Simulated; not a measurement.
Program: an electronic-structure code.

Input:

```yaml
crystal:
  periodic: [false, false, false]
  atoms:
    - { symbol: Si, position_ang: [-0.255672, 0.345833, -0.003054] }
    - { symbol: O, position_ang: [-0.13442, 0.295711, 1.662193] }
    - { symbol: H, position_ang: [-0.953442, 0.193614, 2.155628] }
    - { symbol: H, position_ang: [1.134004, 0.473225, -0.516857] }
    - { symbol: H, position_ang: [-1.069137, 1.517736, -0.455123] }
    - { symbol: H, position_ang: [-0.892591, -0.891502, -0.55413] }
    - { symbol: P, position_ang: [1.823421, -2.990967, 1.34238] }
    - { symbol: H, position_ang: [0.722451, -3.35828, 0.506527] }
    - { symbol: H, position_ang: [2.480468, -2.275542, 0.293308] }
    - { symbol: H, position_ang: [1.166417, -1.821328, 1.832228] }
magnetization:
  spin_polarized: true
  initial_magnetization: 1
basis:
  gaussian: { orbitals: def2-SVP }
hamiltonian:
  xc: pbe0
  dispersion: d4
neb:
  order_check: false
  images: 5
  f_tol: 0.05
  max_iterations: 3
  final_atoms:
    - { symbol: Si, position_ang: [0.39408071, -0.23504045, -0.45220944] }
    - { symbol: O, position_ang: [-0.64073117, -0.34765699, 2.35730877] }
    - { symbol: H, position_ang: [-0.99258253, -1.2006828, 2.63531857] }
    - { symbol: H, position_ang: [0.96976159, -0.19815584, -1.83485861] }
    - { symbol: H, position_ang: [0.53320046, 1.12999719, 0.12910247] }
    - { symbol: H, position_ang: [-1.04087849, -0.62197977, -0.55682805] }
    - { symbol: P, position_ang: [1.56242985, -1.73286038, 0.80741674] }
    - { symbol: H, position_ang: [0.60908548, -2.78127583, 0.63128219] }
    - { symbol: H, position_ang: [2.40475575, -2.21153432, -0.24152445] }
    - { symbol: H, position_ang: [0.22237735, -0.31231081, 2.78809181] }
  initial_path:
    images:
      - { positions_ang: [[-0.255672, 0.345833, -0.003054], [-0.13442, 0.295711, 1.662193], [-0.953442, 0.193614, 2.155628], [1.134004, 0.473225, -0.516857], [-1.069137, 1.517736, -0.455123], [-0.892591, -0.891502, -0.55413], [1.823421, -2.990967, 1.34238], [0.722451, -3.35828, 0.506527], [2.480468, -2.275542, 0.293308], [1.166417, -1.821328, 1.832228]] }
      - { positions_ang: [[-0.16845925, 0.23320564, 0.00032844], [-0.09049592, 0.19284975, 1.78711808], [-0.94051295, 0.03102737, 2.22619645], [1.21760487, 0.31799577, -0.50233454], [-0.93777041, 1.41414541, -0.45999079], [-0.82315444, -0.98623202, -0.5341561], [1.64541433, -2.65085468, 1.15301682], [0.64466094, -3.28415868, 0.5510289], [2.47444141, -2.22019193, 0.19093695], [0.99977042, -1.55928665, 1.85095579]] }
      - { positions_ang: [[-0.0812465, 0.12057828, 0.00371088], [-0.04657183, 0.0899885, 1.91204316], [-0.92758389, -0.13155925, 2.2967649], [1.30120574, 0.16276655, -0.48781208], [-0.80640381, 1.31055483, -0.46485857], [-0.75371788, -1.08096204, -0.51418219], [1.46740765, -2.31074236, 0.96365363], [0.56687087, -3.21003736, 0.59553079], [2.46841482, -2.16484186, 0.0885659], [0.83312384, -1.29724529, 1.86968359]] }
      - { positions_ang: [[0.00596624, 0.00795091, 0.00709332], [-0.00264775, -0.01287274, 2.03696824], [-0.91465484, -0.29414588, 2.36733335], [1.3848066, 0.00753732, -0.47328962], [-0.67503722, 1.20696424, -0.46972636], [-0.68428133, -1.17569205, -0.49420829], [1.28940098, -1.97063003, 0.77429045], [0.48908081, -3.13591603, 0.64003269], [2.46238823, -2.10949179, -0.01380516], [0.66647727, -1.03520394, 1.88841138]] }
      - { positions_ang: [[0.13533773, -0.07304621, -0.1460076], [-0.21534222, -0.12446749, 2.14374841], [-0.94063074, -0.59632485, 2.45666176], [1.24645827, -0.06102707, -0.92714595], [-0.27229133, 1.18130856, -0.27011675], [-0.80314705, -0.99112129, -0.51508154], [1.38041061, -1.89137348, 0.78533255], [0.52908237, -3.01770263, 0.63711585], [2.4431774, -2.14350596, -0.08971159], [0.51844396, -0.79423956, 2.18830486]] }
      - { positions_ang: [[0.26470922, -0.15404333, -0.29910852], [-0.4280367, -0.23606224, 2.25052859], [-0.96660664, -0.89850383, 2.54599016], [1.10810993, -0.12959146, -1.38100228], [0.13045457, 1.15565288, -0.07050714], [-0.92201277, -0.80655053, -0.53595479], [1.47142023, -1.81211693, 0.79637464], [0.56908392, -2.89948923, 0.63419902], [2.42396658, -2.17752014, -0.16561802], [0.37041066, -0.55327519, 2.48819833]] }
      - { positions_ang: [[0.39408071, -0.23504045, -0.45220944], [-0.64073117, -0.34765699, 2.35730877], [-0.99258253, -1.2006828, 2.63531857], [0.96976159, -0.19815584, -1.83485861], [0.53320046, 1.12999719, 0.12910247], [-1.04087849, -0.62197977, -0.55682805], [1.56242985, -1.73286038, 0.80741674], [0.60908548, -2.78127583, 0.63128219], [2.40475575, -2.21153432, -0.24152445], [0.22237735, -0.31231081, 2.78809181]] }
```

Run as:

```bash
$ dft run input.yaml --threads 2 --pin off --max-ram 3072MiB --backend cpu --events-out ev --progress --plain --runs-dir out
```

**Question.** What happens when this is run?

**Answer.** The input was rejected before any iteration.

```
Error: a molecule whose nuclei and cores have a total charge of 44 cannot have a net charge of 0 together with 1 unpaired electrons
```

Run time: a run of the PBE0-D4/def2-SVP path search behind this (10 atoms in its input) lasted 0.04 s of wall time on 2 threads of Intel Xeon Platinum 8259CL (Skylake/Cascade Lake), with a peak memory of 0.051 GiB. The host was shared, so the time is rough. The program was a development build.
